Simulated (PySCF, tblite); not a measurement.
# C₃H₉F₃NP, a complex of two parts: infrared bands, NMR shifts and interaction energy, part 3 of 3

tblite 0.8.0 and PySCF 2.14.0. Atoms count from 0, parts from 1. Earlier steps stand in the parts before.

## Step 7: Interaction energy: PW6B95-D3(BJ)/6-31+G*

What the job is given:

```
{"job": {"kind": "inter", "xc": "PW6B95", "basis": "6-31+G*", "disp": "d3bj"}, "charge": 0, "multiplicity": 1, "parts": [{"atoms": "0-3", "charge": 0, "multiplicity": 1}, {"atoms": "4-16", "charge": 0, "multiplicity": 1}]}
F      0.643720    -1.222257     0.298977
P      1.366783    -0.039668     1.192684
F      1.858331     0.667536    -0.162564
F     -0.037053     0.735195     1.279272
C      1.701461     3.107226     1.498586
N      2.140058     1.869705     2.117438
C      3.581426     1.720689     2.037264
C      1.688106     1.778466     3.493361
H      0.615720     3.168113     1.539540
H      2.009491     3.117480     0.454974
H      2.124179     3.983047     2.002544
H      3.891524     1.766245     0.995018
H      4.102497     2.503470     2.597985
H      3.861913     0.747793     2.438746
H      0.601771     1.841737     3.521612
H      1.989424     0.815665     3.903334
H      2.106479     2.577896     4.113734
```

Method: PW6B95-D3(BJ)/6-31+G* interaction energy, counterpoise and uncorrected, gas phase.

Log:

```text
part 1, own basis, geometry of the cluster
coarse grid: 22312 points
cycle   1  E = -641.4346599315  dE =  4.483e-01  |g| = 8.201e-01  |ddm| = 2.405e+00
cycle   2  E = -641.2319606711  dE =  2.027e-01  |g| = 1.391e+00  |ddm| = 1.642e+00
cycle   3  E = -641.5592182556  dE = -3.273e-01  |g| = 4.721e-02  |ddm| = 9.662e-01
cycle   4  E = -641.5594838117  dE = -2.656e-04  |g| = 3.409e-02  |ddm| = 6.623e-02
cycle   5  E = -641.5596554516  dE = -1.716e-04  |g| = 1.108e-02  |ddm| = 2.506e-02
cycle   6  E = -641.5596765804  dE = -2.113e-05  |g| = 4.564e-04  |ddm| = 7.923e-03
cycle   7  E = -641.5596766677  dE = -8.733e-08  |g| = 1.553e-04  |ddm| = 1.063e-03
final grid: 46744 points
cycle   8  E = -641.5595079532  dE = -2.838e-07  |g| = 2.550e-04  |ddm| = 2.633e-03
cycle   9  E = -641.5595079406  dE =  1.263e-08  |g| = 3.971e-04  |ddm| = 4.504e-04
cycle  10  E = -641.5595079662  dE = -2.558e-08  |g| = 2.254e-05  |ddm| = 2.396e-04
cycle  11  E = -641.5595079663  dE = -1.097e-10  |g| = 6.603e-06  |ddm| = 2.930e-05
converged SCF energy = -641.5595079663

part 2, own basis, geometry of the cluster
coarse grid: 42912 points
cycle   1  E = -174.6578804284  dE =  2.457e-01  |g| = 3.116e-01  |ddm| = 2.925e+00
cycle   2  E = -174.6529424623  dE =  4.938e-03  |g| = 3.519e-01  |ddm| = 9.864e-01
cycle   3  E = -174.6855110180  dE = -3.257e-02  |g| = 5.876e-02  |ddm| = 6.343e-01
cycle   4  E = -174.6861324208  dE = -6.214e-04  |g| = 2.046e-02  |ddm| = 7.023e-02
cycle   5  E = -174.6862194015  dE = -8.698e-05  |g| = 3.689e-03  |ddm| = 2.500e-02
cycle   6  E = -174.6862224513  dE = -3.050e-06  |g| = 4.929e-04  |ddm| = 6.860e-03
final grid: 92968 points
cycle   7  E = -174.6863207432  dE = -1.449e-07  |g| = 3.027e-04  |ddm| = 5.317e-03
cycle   8  E = -174.6863207599  dE = -1.664e-08  |g| = 1.935e-04  |ddm| = 1.114e-03
cycle   9  E = -174.6863207697  dE = -9.840e-09  |g| = 1.424e-05  |ddm| = 4.753e-04
cycle  10  E = -174.6863207698  dE = -3.911e-11  |g| = 8.532e-06  |ddm| = 2.790e-05
converged SCF energy = -174.6863207698

part 1, own basis, relaxed alone
coarse grid: 22312 points
cycle   1  E = -641.4526625320  dE =  5.017e-01  |g| = 7.917e-01  |ddm| = 2.579e+00
cycle   2  E = -641.2963880685  dE =  1.563e-01  |g| = 1.273e+00  |ddm| = 1.477e+00
cycle   3  E = -641.5653065629  dE = -2.689e-01  |g| = 3.707e-02  |ddm| = 8.580e-01
cycle   4  E = -641.5655881133  dE = -2.816e-04  |g| = 9.809e-03  |ddm| = 5.700e-02
cycle   5  E = -641.5656085617  dE = -2.045e-05  |g| = 6.547e-04  |ddm| = 1.233e-02
cycle   6  E = -641.5656087197  dE = -1.579e-07  |g| = 3.212e-04  |ddm| = 1.463e-03
final grid: 46744 points
cycle   7  E = -641.5654504172  dE = -6.801e-08  |g| = 4.649e-04  |ddm| = 2.206e-03
cycle   8  E = -641.5654503605  dE =  5.669e-08  |g| = 7.599e-04  |ddm| = 7.618e-04
cycle   9  E = -641.5654504541  dE = -9.355e-08  |g| = 2.164e-05  |ddm| = 4.607e-04
cycle  10  E = -641.5654504542  dE = -1.102e-10  |g| = 9.019e-06  |ddm| = 4.332e-05
converged SCF energy = -641.5654504542

part 2, own basis, relaxed alone
coarse grid: 42912 points
cycle   1  E = -174.6585222634  dE =  2.479e-01  |g| = 3.099e-01  |ddm| = 2.921e+00
cycle   2  E = -174.6532943432  dE =  5.228e-03  |g| = 3.517e-01  |ddm| = 9.669e-01
cycle   3  E = -174.6858469796  dE = -3.255e-02  |g| = 5.800e-02  |ddm| = 6.208e-01
cycle   4  E = -174.6864510415  dE = -6.041e-04  |g| = 2.027e-02  |ddm| = 6.890e-02
cycle   5  E = -174.6865362387  dE = -8.520e-05  |g| = 3.712e-03  |ddm| = 2.426e-02
cycle   6  E = -174.6865393175  dE = -3.079e-06  |g| = 4.855e-04  |ddm| = 6.823e-03
final grid: 92968 points
cycle   7  E = -174.6866195540  dE = -1.101e-07  |g| = 3.122e-04  |ddm| = 3.969e-03
cycle   8  E = -174.6866195704  dE = -1.643e-08  |g| = 2.032e-04  |ddm| = 1.290e-03
cycle   9  E = -174.6866195812  dE = -1.085e-08  |g| = 1.945e-05  |ddm| = 4.504e-04
cycle  10  E = -174.6866195813  dE = -9.533e-11  |g| = 4.953e-06  |ddm| = 2.931e-05
converged SCF energy = -174.6866195813

cluster
final grid: 139704 points
cycle   1  E = -816.2595250265  dE = -5.089e-02  |g| = 1.368e-01  |ddm| = 2.132e+00
cycle   2  E = -816.2572525152  dE =  2.273e-03  |g| = 1.802e-01  |ddm| = 5.182e-01
cycle   3  E = -816.2643015979  dE = -7.049e-03  |g| = 2.614e-02  |ddm| = 2.597e-01
cycle   4  E = -816.2644458542  dE = -1.443e-04  |g| = 7.432e-03  |ddm| = 5.164e-02
cycle   5  E = -816.2644576831  dE = -1.183e-05  |g| = 3.956e-03  |ddm| = 1.510e-02
cycle   6  E = -816.2644603636  dE = -2.681e-06  |g| = 6.819e-04  |ddm| = 4.314e-03
cycle   7  E = -816.2644604486  dE = -8.508e-08  |g| = 1.901e-04  |ddm| = 1.175e-03
cycle   8  E = -816.2644604554  dE = -6.803e-09  |g| = 6.294e-05  |ddm| = 2.399e-04
cycle   9  E = -816.2644604561  dE = -6.364e-10  |g| = 2.080e-05  |ddm| = 7.613e-05
converged SCF energy = -816.2644604561

part 1 in the basis of the cluster
final grid: 139704 points
cycle   1  E = -641.5617754399  dE = -2.263e-03  |g| = 4.797e-03  |ddm| = 1.203e+00
cycle   2  E = -641.5617802176  dE = -4.778e-06  |g| = 4.014e-03  |ddm| = 5.708e-02
cycle   3  E = -641.5617827237  dE = -2.506e-06  |g| = 2.918e-03  |ddm| = 5.599e-03
cycle   4  E = -641.5617831411  dE = -4.174e-07  |g| = 1.678e-03  |ddm| = 2.693e-03
cycle   5  E = -641.5617829638  dE =  1.773e-07  |g| = 1.509e-03  |ddm| = 1.509e-02
cycle   6  E = -641.5617830481  dE = -8.432e-08  |g| = 9.563e-04  |ddm| = 4.670e-03
cycle   7  E = -641.5617831373  dE = -8.917e-08  |g| = 4.022e-04  |ddm| = 5.435e-03
cycle   8  E = -641.5617831477  dE = -1.041e-08  |g| = 3.124e-04  |ddm| = 8.710e-04
cycle   9  E = -641.5617831666  dE = -1.889e-08  |g| = 1.272e-03  |ddm| = 9.577e-04
cycle  10  E = -641.5617831539  dE =  1.271e-08  |g| = 2.217e-03  |ddm| = 3.583e-04
cycle  11  E = -641.5617831684  dE = -1.453e-08  |g| = 1.714e-03  |ddm| = 1.445e-03
...
cycle 153  E = -641.5617831999  dE = -1.211e-08  |g| = 9.335e-04  |ddm| = 9.719e-04
cycle 154  E = -641.5617831897  dE =  1.015e-08  |g| = 7.971e-04  |ddm| = 2.914e-03
cycle 155  E = -641.5617831937  dE = -4.001e-09  |g| = 5.457e-04  |ddm| = 1.433e-03
cycle 156  E = -641.5617831932  dE =  5.587e-10  |g| = 7.969e-04  |ddm| = 1.288e-03
cycle 157  E = -641.5617831958  dE = -2.683e-09  |g| = 3.419e-04  |ddm| = 5.822e-04
cycle 158  E = -641.5617831968  dE = -9.247e-10  |g| = 3.400e-04  |ddm| = 5.211e-04
cycle 159  E = -641.5617831972  dE = -4.829e-10  |g| = 4.232e-04  |ddm| = 1.262e-04
cycle 160  E = -641.5617831608  dE =  3.645e-08  |g| = 2.455e-03  |ddm| = 2.331e-03
not converged; second-order solver
second-order solver failed: KeyError
SCF not converged, last energy = -641.5617831608

part 2 in the basis of the cluster
final grid: 139704 points
cycle   1  E = -174.6872812568  dE = -9.682e-04  |g| = 3.083e-03  |ddm| = 9.441e-01
cycle   2  E = -174.6872846445  dE = -3.388e-06  |g| = 1.137e-03  |ddm| = 6.214e-02
cycle   3  E = -174.6872847878  dE = -1.433e-07  |g| = 8.614e-04  |ddm| = 5.284e-03
cycle   4  E = -174.6872849404  dE = -1.526e-07  |g| = 1.999e-04  |ddm| = 1.429e-03
cycle   5  E = -174.6872849484  dE = -8.095e-09  |g| = 3.721e-05  |ddm| = 4.459e-04
cycle   6  E = -174.6872849488  dE = -3.601e-10  |g| = 7.150e-06  |ddm| = 5.086e-05
converged SCF energy = -174.6872849488
```

It took 15 min on 1 thread of Intel Xeon at 2.50GHz, shared host; peak memory 1.3 GiB.

Why it failed: The job runs 7 SCFs, and not all converged: the worst ends at a gradient of 2.5e-03 after 160 cycles. Numbers from the part that failed are no properties of the molecule.

## Step 8: Side by side

Energies in kcal/mol, with wall time:

| run | counterpoise | BSSE | electrostatic | Pauli | orbital | dispersion | time |
| --- | --- | --- | --- | --- | --- | --- | --- |
| PBE0-D3(BJ)/def2-SVPD | -12.91 | 3.02 | -54.14 | 81.25 | -39.54 | -3.50 | 3.2 min |
| TPSS-D3(BJ)/def2-SVP | -9.05 | 7.62 | -44.90 | 72.21 | -39.01 | -4.96 | 2.8 min |

## Step 9: Outcome

This closing draws on all 3 parts.

```
                                                                 quantity                                              value
                                                binding energy (GFN2-xTB)                                    -19.76 kcal/mol
                                strongest single infrared mode (GFN2-xTB)                                           624 cm⁻¹
  ¹³C shifts against TMS (PBE0/pcSseg-1, means over atoms taken as alike)                                     44.7, 43.4 ppm
   ¹H shifts against TMS (PBE0/pcSseg-1, means over atoms taken as alike)                   2.65, 2.39, 2.04, 1.96, 1.79 ppm
¹⁹F shifts against CFCl3 (PBE0/pcSseg-1, means over atoms taken as alike)                                   -15.7, -81.5 ppm
                                 ³¹P shifts against H3PO4 (PBE0/pcSseg-1)                                           91.1 ppm
                                   ¹⁵N shifts against NH3 (PBE0/pcSseg-1)                                           62.6 ppm
                                          largest proton shift on binding                                     H15, -0.35 ppm
                 interaction energy, counterpoise (PBE0-D3(BJ)/def2-SVPD)                                    -12.91 kcal/mol
                                                      superposition error                                      3.02 kcal/mol
                                        binding energy (with deformation)                                     -9.29 kcal/mol
                          ΔG of binding, 298 K, 1 atm (xTB thermal terms)                                      +3.6 kcal/mol
              range of the interaction energy over the runs of this table                           -12.91 to -9.05 kcal/mol
                                                                     runs  6, of which 1 failed and 0 ended on unsound input
```

In words: At its xTB geometry the search ends with the contact P1···N5 (pnictogen bond, 2.26 Å); 4 starts can't prove it the lowest minimum. No mode is imaginary at GFN2-xTB; the softest lies at 59 cm⁻¹. At PBE0/pcSseg-1: The widest tensor belongs to P1: span 323 ppm, with a paramagnetic part of -735 ppm. On binding (GIAO PBE0/pcSseg-1 NMR shielding, non-relativistic, gas phase), H15 moves most among the protons, 0.35 ppm upfield. The attractive terms split as electrostatic 56 %, orbital 41 %, dispersion 4 %, against 81.25 kcal/mol of Pauli repulsion. The terms sum to the uncorrected energy, so the orbital term holds the superposition error. The superposition error is 23 % of the corrected value, so this basis is small for the task. With harmonic xTB thermal terms the free energy of binding in the gas phase is about +3.6 kcal/mol; soft modes make that rough. The geometry is that of tight binding, not a minimum at this level, so the binding values are rough. The interaction energy runs from -12.91 (PBE0-D3(BJ)/def2-SVPD) to -9.05 kcal/mol (TPSS-D3(BJ)/def2-SVP).
